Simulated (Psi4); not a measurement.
# HSE06/6-311+G(d,p) run of C2H4O2 (methyl formate)

Aim: the vertical singlet–triplet gap of C2H4O2 (methyl formate) at HSE06/6-311+G**, from 2 runs. 

Program for the calculation: Psi4 1.11.

## (1) The structure to begin with

C2H4O2: 8 atoms, total charge 0, spin state singlet. As SMILES, `COC=O`. The coordinates come from a PBE0-D4/def2-TZVP relaxation. This is one conformer, not always the lowest.

Bond lengths: C1–O2 1.427 Å, O2–C3 1.330 Å, C3–O4 1.196 Å, C1–H5 1.091 Å, C1–H6 1.087 Å, C1–H7 1.091 Å, C3–H8 1.100 Å. Angles: C1–O2–C3 115.2°, O2–C3–O4 125.8°, O2–C1–H5 110.5°, O2–C1–H6 105.9°, O2–C1–H7 110.5°, O2–C3–H8 109.2°, O4–C3–H8 125.0°, H5–C1–H6 110.6°, H5–C1–H7 108.9°, H6–C1–H7 110.6°.

## (2) The energy at HSE06/6-311+G(d,p)

Contents of calc.in:

```
memory 1600 mb

molecule mol {
  0 1
  C
  O 1 R2
  C 2 R3 1 A3
  O 3 R4 2 A4 1 D4
  H 1 R5 2 A5 3 D5
  H 1 R6 5 A6 2 D6
  H 1 R7 6 A7 5 D7
  H 3 R8 4 A8 2 D8

  R2 = 1.427496
  R3 = 1.329882
  A3 = 115.2494
  R4 = 1.195913
  A4 = 125.77421
  D4 = 0.00437
  R5 = 1.090702
  A5 = 110.46818
  D5 = 60.26347
  R6 = 1.087137
  A6 = 110.57563
  D6 = -116.84182
  R7 = 1.090653
  A7 = 110.57623
  D7 = 120.68359
  R8 = 1.099664
  A8 = 124.98436
  D8 = -179.99421
  symmetry c1
  no_reorient
  no_com
}

set globals {
  basis 6-311+G**
  puream true
  e_convergence 1e-09
  d_convergence 1e-08
  scf_type pk
  dft_radial_points 99
  dft_spherical_points 590
}

e, wfn = energy('hse06', return_wfn=True)
```

On the command line:

```bash
$ psi4 -n 1 calc.in calc.out
```

calc.out:

```text
[...]
  Running in c1 symmetry.
[...]
  Nuclear repulsion =  122.958864846963380
[...]
  Multiplicity = 1
[...]
  Nalpha       = 16
  Nbeta        = 16
[...]
    Number of basis functions: 112
[...]
   @RKS iter   1:  -228.65487379877351   -3.19910e-01   6.83490e-03 DIIS/ADIIS
[...]
   @RKS iter  12:  -228.89774871237086    8.15703e-12   1.34548e-09 DIIS
[...]
    Orbital Energies [Eh]
    ---------------------
    Doubly Occupied:
       1A    -19.251774     2A    -19.191022     3A    -10.340749
       4A    -10.267915     5A     -1.141665     6A     -1.051923
       7A     -0.756693     8A     -0.607179     9A     -0.545963
      10A     -0.497845    11A     -0.488557    12A     -0.431900
      13A     -0.406587    14A     -0.371889    15A     -0.320112
      16A     -0.294906
[...]
  @RKS Final Energy:  -228.89774871237086
   => Energetics <=
    Nuclear Repulsion Energy =            122.9588648469633796
    One-Electron Energy =                -555.4046139723434408
    Two-Electron Energy =                 226.2808658005696429
    DFT Exchange-Correlation Energy =     -22.7328653875604267
    Empirical Dispersion Energy =           0.0000000000000000
    VV10 Nonlocal Energy =                  0.0000000000000000
    Total Energy =                       -228.8977487123708556
[...]
 Multipole Moments:
 ------------------------------------------------------------------------------------
     Multipole            Electronic (a.u.)      Nuclear  (a.u.)        Total (a.u.)
 ------------------------------------------------------------------------------------
 L = 1.  Multiply by 2.5417464519 to convert [e a0] to [Debye]
 Dipole X            :          0.0000169           -0.0000613           -0.0000445
 Dipole Y            :         -1.4863265            2.2236811            0.7373546
 Dipole Z            :          2.3984441           -2.5600445           -0.1616005
 Magnitude           :                                                    0.7548553
[...]
```

It took 47 s on 1 thread of Intel Xeon Platinum 8488C (Sapphire Rapids), shared host; peak memory 0.8 GiB.

## (3) The triplet: energy and gradient at UHSE06/6-311+G(d,p)

Contents of c2h4o2.json:

```json
{
  "schema_name": "qcschema_input",
  "schema_version": 1,
  "molecule": {
    "schema_name": "qcschema_molecule",
    "schema_version": 2,
    "symbols": ["C", "O", "C", "O", "H", "H", "H", "H"],
    "geometry": [0.02362158, 1.91618229, -0.21486186, 0.12415501, -0.17328789, 1.4883483, 0.03118048, -2.44114821, 0.40950365, -0.12509987, -2.8434709, -1.80884585, -1.73193399, 1.88235619, -1.29427342, 0.11810788, 3.60068416, 0.95733525, 1.61363714, 1.85514414, -1.52482001, 0.12094247, -3.90436315, 1.88235619],
    "molecular_charge": 0,
    "molecular_multiplicity": 3,
    "fix_symmetry": "c1",
    "fix_com": true,
    "fix_orientation": true
  },
  "driver": "gradient",
  "model": {
    "method": "hse06",
    "basis": "6-311+G**"
  },
  "keywords": {
    "reference": "uks",
    "puream": true,
    "e_convergence": 1e-09,
    "d_convergence": 1e-08,
    "scf_type": "pk",
    "dft_radial_points": 99,
    "dft_spherical_points": 590,
    "maxiter": 200,
    "scf_properties": ["WIBERG_LOWDIN_INDICES", "DIPOLE", "QUADRUPOLE"]
  }
}
```

On the command line:

```bash
$ psi4 --qcschema c2h4o2.json -n 1 --memory 1600MB
```

stdout, cut to the lines that bear on the results:

```text
[...]
  Running in c1 symmetry.
[...]
  Nuclear repulsion =  122.958865073262530
[...]
  Multiplicity = 3
[...]
  Nalpha       = 17
  Nbeta        = 15
[...]
    Number of basis functions: 112
[...]
   @UKS iter   1:  -228.48799192574714   -1.53028e-01   6.00565e-03 ADIIS/DIIS
[...]
   @UKS iter  13:  -228.70291471981653    2.18279e-11   9.62501e-09 DIIS
[...]
   @S^2 Observed:                2.006127648E+00
[...]
    Orbital Energies [Eh]
    ---------------------
    Alpha Occupied:
       1A    -19.284178     2A    -19.237418     3A    -10.276637
       4A    -10.266006     5A     -1.178330     6A     -1.085561
       7A     -0.750811     8A     -0.616787     9A     -0.570092
      10A     -0.536695    11A     -0.510340    12A     -0.444750
      13A     -0.444349    14A     -0.394416    15A     -0.367068
      16A     -0.339550    17A     -0.098799
    Alpha Virtual:
      18A      0.002104    19A      0.020749    20A      0.035481
      21A      0.039675    22A      0.039945    23A      0.068035
      24A      0.075340    25A      0.114055    26A      0.134498
[...]
  @UKS Final Energy:  -228.70291471981653
   => Energetics <=
    Nuclear Repulsion Energy =            122.9588650732625297
    One-Electron Energy =                -555.0126795654858824
    Two-Electron Energy =                 226.0997122910266910
    DFT Exchange-Correlation Energy =     -22.7488125186198822
    Empirical Dispersion Energy =           0.0000000000000000
    VV10 Nonlocal Energy =                  0.0000000000000000
    Total Energy =                       -228.7029147198165333
[...]
 Multipole Moments:
[...]
  -Total Gradient:
     Atom            X                  Y                   Z
    ------   -----------------  -----------------  -----------------
       1       -0.000326670683     0.006030642695    -0.005701656368
       2       -0.000810641700    -0.053317460345    -0.005473485098
       3       -0.012182687992     0.015860409668    -0.178680188184
       4        0.012111679054     0.030611143667     0.172061413711
       5        0.003369589436    -0.002034004893     0.001050779234
       6        0.000026454054    -0.000747034369     0.000471105796
       7       -0.003247357967    -0.001986077793     0.001529863152
       8        0.001059256656     0.005575184336     0.014737433274
[...]
```

The result, in JSON:

```text
{
 "driver": "gradient",
 "model": {
  "method": "hse06",
  "basis": "6-311+G**"
 },
 "success": true,
 "return_result": [-0.00032667068271986717, 0.006030642695264888, -0.00570165636784888, -0.0008106416997872273, -0.053317460344673204, -0.005473485097866604, -0.01218268799227613, 0.015860409668009973, -0.1786801881837224, 0.012111679054466421, 0.03061114366724848, 0.17206141371055078, 0.0033695894364475787, -0.0020340048929582562, 0.0010507792344430361, 2.645405394020167e-05, -0.0007470343687893122, 0.00047110579556546017, -0.00324735796748446, -0.00198607779264134, 0.0015298631521396266, 0.001059256656301983, 0.005575184335651323, 0.014737433273840306],
 "properties": {
  "calcinfo_nbasis": 112,
  "calcinfo_nmo": 112,
  "calcinfo_nalpha": 17,
  "calcinfo_nbeta": 15,
  "calcinfo_natom": 8,
  "nuclear_repulsion_energy": 122.95886507326253,
  "return_energy": -228.70291471981653,
  "return_gradient": [-0.00032667068271986717, 0.006030642695264888, -0.00570165636784888, -0.0008106416997872273, -0.053317460344673204, -0.005473485097866604, -0.01218268799227613, 0.015860409668009973, -0.1786801881837224, 0.012111679054466421, 0.03061114366724848, 0.17206141371055078, 0.0033695894364475787, -0.0020340048929582562, 0.0010507792344430361, 2.645405394020167e-05, -0.0007470343687893122, 0.00047110579556546017, -0.00324735796748446, -0.00198607779264134, 0.0015298631521396266, 0.001059256656301983, 0.005575184335651323, 0.014737433273840306],
  "scf_one_electron_energy": -555.0126795654859,
  "scf_two_electron_energy": 226.0997122910267,
  "scf_xc_energy": -22.748812518619882,
  "scf_dipole_moment": [-0.0010697723244121327, 0.42116883982556885, -0.06606372947876138],
  "scf_total_energy": -228.70291471981653,
  "scf_total_gradient": [-0.00032667068271986717, 0.006030642695264888, -0.00570165636784888, -0.0008106416997872273, -0.053317460344673204, -0.005473485097866604, -0.01218268799227613, 0.015860409668009973, -0.1786801881837224, 0.012111679054466421, 0.03061114366724848, 0.17206141371055078, 0.0033695894364475787, -0.0020340048929582562, 0.0010507792344430361, 2.645405394020167e-05, -0.0007470343687893122, 0.00047110579556546017, -0.00324735796748446, -0.00198607779264134, 0.0015298631521396266, 0.001059256656301983, 0.005575184335651323, 0.014737433273840306],
  "scf_iterations": 13
 }
}
```

Wall time 78 s (1 thread of Intel Xeon Platinum 8488C (Sapphire Rapids), shared host); peak memory 0.81 GiB.

## (4) Results

Level: HSE06/6-311+G**.

| quantity | value |
| --- | --- |
| singlet: total energy | -228.89775 Eh |
| singlet: dipole moment | 1.92 D |
| singlet: HOMO energy | -8.02 eV |
| singlet: LUMO energy | -0.48 eV |
| singlet: HOMO–LUMO gap | 7.55 eV |
| triplet: total energy | -228.70291 Eh |
| triplet: dipole moment | 1.08 D |
| triplet: HOMO energy (highest over α and β) | -2.69 eV |
| triplet: ⟨S²⟩ | 2.006 |
| triplet: largest force on an atom | 9.245 eV/Å |
| vertical energy of the triplet above the singlet | 5.302 eV |

**Reading.** At this shape the triplet lies 5.30 eV (512 kJ/mol) above the singlet.
